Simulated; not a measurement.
# H4PSi: the cost of one run

All numbers are computed with an electronic-structure code, driven from Python. Level of theory: B3LYP/def2-SVP.

## Step 1: The system

Bond lengths: Si1–P2 2.223 Å, Si1–H3 1.483 Å, Si1–H4 1.484 Å, P2–H5 1.414 Å, P2–H6 1.414 Å. Angles: Si1–P2–H5 97.4°, Si1–P2–H6 97.2°, H5–P2–H6 94.8°, P2–Si1–H3 107.8°, P2–Si1–H4 107.1°, H3–Si1–H4 108.5°.

The script holds or builds the structure itself.

## Step 2: The script

pa_h4psi.py

```python
'''Proton affinity of H4PSi(-) at one site.'''

import dft as az
import numpy as np


def main() -> None:
    geometry_ang = [
        ('Si', (-1.0518, -0.164, 0.4022)),
        ('P', (1.1308, 0.2043, 0.6041)),
        ('H', (-1.7272, 1.1542, 0.3194)),
        ('H', (-1.256, -0.8797, -0.8813)),
        ('H', (1.5695, -1.0871, 0.2305)),
        ('H', (1.3347, 0.7724, -0.6749)),
    ]
    geometry = az.Crystal.molecule()
    for symbol, xyz in geometry_ang:
        geometry = geometry.atom(symbol, xyz)

    calc = geometry.calculation()
    calc = calc.basis(gaussian='def2-SVP').functional('b3lyp')
    calc = calc.charge(-1)
    symbols = [site.symbol for site in geometry.cartesian_sites]
    start = np.array([site.position_ang for site in geometry.cartesian_sites], dtype=float)
    rep = calc.relax(force_tolerance=0.01).run(threads=1, backend='cpu').report
    end = np.array(rep['positions_ang'])

    # put the proton on the side away from the neighbours, slightly off axis
    away = sum((end[1] - end[j]) / np.linalg.norm(end[1] - end[j]) for j in [0, 4, 5]) + np.array([0.15, 0.1, -0.2])
    proton = end[1] + 1.4 * away / np.linalg.norm(away)
    acid = az.Crystal.molecule()
    for symbol, place in zip(symbols, end):
        acid = acid.atom(symbol, place.tolist())
    acid = acid.atom('H', proton.tolist())
    protonated = (
        acid.calculation()
        .basis(gaussian='def2-SVP')
        .functional('b3lyp')
        .relax(force_tolerance=0.01, max_steps=80)
    )
    after = protonated.run(threads=1, backend='cpu').report
    xyz = np.array(after['positions_ang'])
    reach = np.linalg.norm(xyz[:-1] - xyz[-1], axis=1)
    print(f'base {rep["free_energy_ev"]:.5f} eV, protonated {after["free_energy_ev"]:.5f} eV')
    print(f'the proton ends {reach.min():.3f} A from {symbols[reach.argmin()]}{reach.argmin()}')
    print(f'electronic proton affinity {23.060548 * (rep["free_energy_ev"] - after["free_energy_ev"]):.1f} kcal/mol')


if __name__ == '__main__':
    main()
```

## Step 3: The calls as engine input

The engine receives this input (first run):

```yaml
crystal:
  periodic: [false, false, false]
  atoms:
    - { symbol: Si, position_ang: [-1.0518, -0.164, 0.4022] }
    - { symbol: P, position_ang: [1.1308, 0.2043, 0.6041] }
    - { symbol: H, position_ang: [-1.7272, 1.1542, 0.3194] }
    - { symbol: H, position_ang: [-1.256, -0.8797, -0.8813] }
    - { symbol: H, position_ang: [1.5695, -1.0871, 0.2305] }
    - { symbol: H, position_ang: [1.3347, 0.7724, -0.6749] }
basis:
  gaussian:
    orbitals: def2-SVP
hamiltonian:
  xc: b3lyp
total_charge: -1.0
relax:
  f_tol: 0.01
```

## Step 4: Running it

On the command line:

```console
$ python pa_h4psi.py
```

Q: Estimate wall time and peak memory on 1 thread of Arm Neoverse V1, shared host.

About 25 s, with a peak of 0.19 GiB.
